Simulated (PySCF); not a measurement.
# [B2H4]− (SMILES B[BH2-]) at UB2PLYP/STO-6G

Aim: the vertical doublet–quartet gap of [B2H4]− at UB2PLYP/STO-6G, from 2 runs. Input form: a Python script.

The results are computed with PySCF 2.14.0.

8 further runs of the same task are left out: 8 set aside as unsound or not needed.

## Step 1: Starting point

[B2H4]−: 6 atoms, total charge -1, spin state doublet. SMILES: `B[BH2-]`. Geometry: relaxed at GFN2-xTB.

Bond lengths: B1–B2 1.583 Å, B1–H3 1.228 Å, B1–H4 1.229 Å, B2–H5 1.229 Å, B2–H6 1.228 Å. Angles: B1–B2–H5 124.8°, B1–B2–H6 125.3°, B2–B1–H3 125.2°, B2–B1–H4 125.2°, H5–B2–H6 109.9°, H3–B1–H4 109.6°.

## Step 2: A single-point energy at UB2PLYP/STO-6G

Input file run.py:

```python
from pyscf import gto, dft, mp

mol = gto.M(
    atom=[
    ('B', (-0.171550, -0.771400, -0.025300)),
    ('B', (0.169320, 0.773700, 0.027330)),
    ('H', (-0.580440, -1.438850, 0.921010)),
    ('H', (-0.069910, -1.485390, -1.020680)),
    ('H', (0.575700, 1.435470, -0.925390)),
    ('H', (0.076890, 1.486470, 1.023030)),
],
    verbose=4,
    max_memory=1860,
    basis='sto-6g',
    spin=1,
    charge=-1,
)

mf = dft.UKS(mol)
mf.xc = '0.53*HF + 0.47*B88, 0.73*LYP'
mf.conv_tol = 1e-10
mf.grids.level = 5
mf.kernel()
if not mf.converged:
    mf = mf.newton().run(mf.mo_coeff, mf.mo_occ)

pt = mp.MP2(mf, frozen=2).run()
e_tot = mf.e_tot + 0.27 * pt.e_corr
print('PT2 part  %.8f' % (0.27 * pt.e_corr))
print('Final energy', e_tot)
```

Run with:

```bash
$ OMP_NUM_THREADS=1 python run.py
```

Output:

```text
PySCF version 2.14.0

[INPUT] num. atoms = 6
[INPUT] num. electrons = 15
[INPUT] charge = -1
[INPUT] spin (= nelec alpha-beta = 2S) = 1
[INPUT] symmetry False subgroup None
[INPUT] Mole.unit = angstrom
[INPUT] Symbol           X                Y                Z      unit          X                Y                Z       unit  Magmom
[INPUT]  1 B     -0.171550000000  -0.771400000000  -0.025300000000 AA   -0.324182516669  -1.457734732489  -0.047810070951 Bohr   0.0
[INPUT]  2 B      0.169320000000   0.773700000000   0.027330000000 AA    0.319968427411   1.462081102576   0.051646214984 Bohr   0.0
[INPUT]  3 H     -0.580440000000  -1.438850000000   0.921010000000 AA   -1.096872631743  -2.719032434330   1.740456657986 Bohr   0.0
[INPUT]  4 H     -0.069910000000  -1.485390000000  -1.020680000000 AA   -0.132110753368  -2.806980288168  -1.928805660821 Bohr   0.0
[INPUT]  5 H      0.575700000000   1.435470000000  -0.925390000000 AA    1.087915329912   2.712645160029  -1.748733658411 Bohr   0.0
[INPUT]  6 H      0.076890000000   1.486470000000   1.023030000000 AA    0.145301041718   2.809021192382   1.933246517214 Bohr   0.0

nuclear repulsion = 22.376216364331
number of shells = 10
number of NR pGTOs = 84
number of NR cGTOs = 14
basis = sto-6g
ecp = {}

[... 36 lines left out ...]
WARN: HOMO -0.0784505212324089 >= LUMO -0.0784505212324091
[... 34 lines left out ...]
converged SCF energy = -51.6774229975552  <S^2> = 0.75207858  2S+1 = 2.0020775
[... 1 line left out ...]
******** <class 'pyscf.mp.ump2.UMP2'> ********
nocc = (np.int64(6), np.int64(5)), nmo = (12, 12)
frozen orbitals 2
E(UMP2) = -51.7708341566605  E_corr = -0.0934111591053097
E(SCS-UMP2) = -51.7809761877385  E_corr = -0.103553190183302
E_corr(same-spin) = -0.00985407778046487
E_corr(oppo-spin) = -0.0835570813248449
PT2 part  -0.02522101
Final energy -51.70264401051362
```

It took 5.4 s on 1 thread of Intel Xeon Platinum 8259CL at 2.50GHz (Skylake/Cascade Lake), shared host; peak memory 0.18 GiB.

## Step 3: The quartet

Input file job.py:

```python
from pyscf import gto, dft, mp

mol = gto.M(
    atom=[
    ('B', (-0.171550, -0.771400, -0.025300)),
    ('B', (0.169320, 0.773700, 0.027330)),
    ('H', (-0.580440, -1.438850, 0.921010)),
    ('H', (-0.069910, -1.485390, -1.020680)),
    ('H', (0.575700, 1.435470, -0.925390)),
    ('H', (0.076890, 1.486470, 1.023030)),
],
    spin=3,
    basis='sto-6g',
    charge=-1,
    max_memory=1860,
    verbose=3,
)

ks = dft.UKS(mol)
ks.xc = '0.53*HF + 0.47*B88, 0.73*LYP'
ks.grids.level = 5
ks.conv_tol = 1e-10
ks.kernel()
if not ks.converged:
    ks = ks.newton().run(ks.mo_coeff, ks.mo_occ)

pt = mp.MP2(ks, frozen=2).run()
e_final = ks.e_tot + 0.27 * pt.e_corr
print('PT2 part  %.8f' % (0.27 * pt.e_corr))
print(f'total energy: {e_final:.8f} hartree')
```

Run with:

```bash
$ OMP_NUM_THREADS=1 python job.py
```

Output:

```text
WARN: HOMO 0.160778879903081 >= LUMO -0.271562040487973

WARN: HOMO 0.327067282360432 >= LUMO 0.26653427995925

WARN: HOMO 0.274266746203771 >= LUMO 0.228247513666347

WARN: HOMO 0.273842975482445 >= LUMO 0.236387143301334

WARN: HOMO 0.272539399789002 >= LUMO 0.235507826739056

WARN: HOMO 0.272493822995755 >= LUMO 0.235720539660115

WARN: HOMO 0.272533059021635 >= LUMO 0.235648215896796

WARN: HOMO 0.272530872130851 >= LUMO 0.23566371738103

WARN: HOMO 0.272527562813524 >= LUMO 0.235663658969988

WARN: HOMO 0.272527793628314 >= LUMO 0.235663322324753

WARN: HOMO 0.272527829796743 >= LUMO 0.23566330294522

WARN: HOMO 0.272527850139761 >= LUMO 0.235663314978059

converged SCF energy = -51.4150449869105  <S^2> = 3.7572917  2S+1 = 4.0036442
E(UMP2) = -51.4857634554616  E_corr = -0.0707184685511614
E(SCS-UMP2) = -51.4966046670953  E_corr = -0.081559680184818
PT2 part  -0.01909399
total energy: -51.43413897 hartree
```

It took 6.6 s on 1 thread of Intel Xeon Platinum 8259CL at 2.50GHz (Skylake/Cascade Lake), shared host; peak memory 0.18 GiB.

## Step 4: Outcome

Level: UB2PLYP/STO-6G, 2 core orbitals frozen.

| quantity | value |
| --- | --- |
| doublet: total energy | -51.70264 Eh |
| doublet: HOMO energy (SCF part's orbitals) (highest over α and β) | 3.67 eV |
| doublet: LUMO energy (SCF part's orbitals) (lowest over α and β) | 10.70 eV |
| doublet: ⟨S²⟩ | 0.752 |
| quartet: total energy | -51.43414 Eh |
| quartet: HOMO energy (SCF part's orbitals) (highest over α and β) | 7.42 eV |
| quartet: ⟨S²⟩ | 3.757 |
| vertical energy of the quartet above the doublet | 7.306 eV |

What this shows: At this shape the quartet lies 7.31 eV (705 kJ/mol) above the doublet. For an anion a state so high probably lies above electron detachment. In a minimal basis such a difference can be off by several eV, whatever the method. The HOMO (doublet) lies at positive energy, 3.67 eV; only total energies tell whether the electron is bound. The HOMO (quartet) lies at positive energy, 7.42 eV; only total energies tell whether the electron is bound.
